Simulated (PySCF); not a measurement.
Molecule: SMILES ClC[C@@H]1CO1, C₃H₅ClO.

Cartesian coordinates in Å; atom numbers follow the order of the lines, from 1:
```xyz
10

Cl    2.0702    0.7841    1.0778
C     1.2082   -0.1762   -0.1556
C    -0.1717    0.3695   -0.3749
C    -1.3120   -0.1451    0.3790
O    -1.0851   -0.5295   -0.9609
H     1.1556   -1.2184    0.1874
H     1.8020   -0.1380   -1.0795
H    -0.2124    1.4001   -0.7546
H    -2.1828    0.4998    0.5499
H    -1.1473   -0.9232    1.1358
```

Spin–spin couplings on one PBE0-D3(BJ)/def2-SVP geometry, PySCF, gas phase, non-relativistic, equivalent pairs averaged (without the spin–dipole term); isotopes 13C, 1H; functional B3LYP.

How do the couplings (Hz) change with the basis set? Times are CPU seconds on 1 thread of an Arm Neoverse V2, shared host. Far from the basis limit: 6-31G*, pcJ-0, def2-TZVP, cc-pVTZ.

## Answers


```tsv
basis set	functions	1J(C4,H10)	1J(C3,H8)	1J(C4,H9)	1J(C2,H6)	1J(C2,H7)	1J(C2,C3)	1J(C3,C4)	core-s
6-31G*	84	181.0	180.9	180.7	165.4	164.0	65.4	42.9	3.9
pcJ-0	84	156.9	162.7	157.3	133.6	134.6	34.7	21.1	3.5
pcJ-1	189	182.6	186.6	184.0	157.6	158.1	52.1	31.6	13
def2-TZVP	191	174.8	179.5	175.8	149.4	149.6	51.4	29.8	14
cc-pVTZ	224	163.8	168.5	165.4	139.5	139.1	43.8	26.0	18
```

The Fermi-contact term samples the wavefunction at the nucleus, which is why sets with added tight s functions (names with J) are made for couplings.
